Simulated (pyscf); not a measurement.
**Substitution at C: H₃C–I + H atom (H•) → I• + methane (CH₄)**

Gas phase, doublet surface, charge 0. Bonds broken: I1–C3. Bonds formed: H2–C3. PySCF, gas phase, ωB97X-D3(BJ)/def2-SVP geometries.

Transition state (Å):

```xyz
6

I      0.8981     1.8320    -0.0014
H      2.2137     0.6612    -0.3701
C     -0.0997    -0.2188     0.0356
H     -1.1593    -0.0532     0.2687
H      0.0533    -0.6408    -0.9653
H      0.4219    -0.7880     0.8148
```

One imaginary mode, 1083i cm⁻¹; descent along it reached the two sides named.

| bond | change | reactant side (Å) | saddle | product side |
|---|---|---|---|---|
| I1–C3 | breaks | 2.132 | 2.281 | 4.1 |
| H2–C3 | forms | 3.7 | 2.508 | 1.105 |

Electronic energies relative to the separated reactants (kJ/mol):

| level | barrier | reaction energy | reverse barrier |
|---|---|---|---|
| ωB97X-D3(BJ)/def2-TZVP | 41.7 | -189.1 | 230.8 |
| PBE/def2-TZVP | 12.8 | -178.9 | 191.7 |
| r²SCAN/def2-TZVP | 13.8 | -193.0 | 206.8 |
| B3LYP-D3(BJ)/def2-TZVP | 17.9 | -202.4 | 220.3 |
| PBE0-D3(BJ)/def2-TZVP | 27.0 | -184.3 | 211.3 |
| M06-2X/def2-TZVP | 46.6 | -218.8 | 265.4 |
| ωB97M-D3(BJ)/def2-TZVP | 39.4 | -207.6 | 247.0 |
| HF/def2-TZVP | 105.3 | -218.2 | 323.5 |

With ωB97M-D3(BJ)/def2-TZVP energies and thermal terms (ideal gas, 1 atm, RRHO with modes under 100 cm⁻¹ raised to 100, one conformer, R ln 2 for chiral ones without a mode under 150 cm⁻¹), in kJ/mol:

| T (K) | ΔH‡ | ΔG‡ | ΔH | ΔG |
|---|---|---|---|---|
| 298 | 39.0 | 63.6 | -187.4 | -185.4 |
| 600 | 37.0 | 89.4 | -190.6 | -182.2 |
| 900 | 35.6 | 115.9 | -193.7 | -177.3 |
| 1200 | 34.3 | 142.9 | -196.1 | -171.5 |

At the saddle there is also a short H–I contact that neither side keeps. This is the saddle that the search found; another between the same sides may lie lower. The angle at the attacked C is 44°: a side-on saddle, likely not the lowest. Left out: orbital degeneracy and the spin-orbit lowering of I, which is large for Br, Se, Te and I. Elements past Kr carry the def2 core potentials, without spin-orbit coupling.
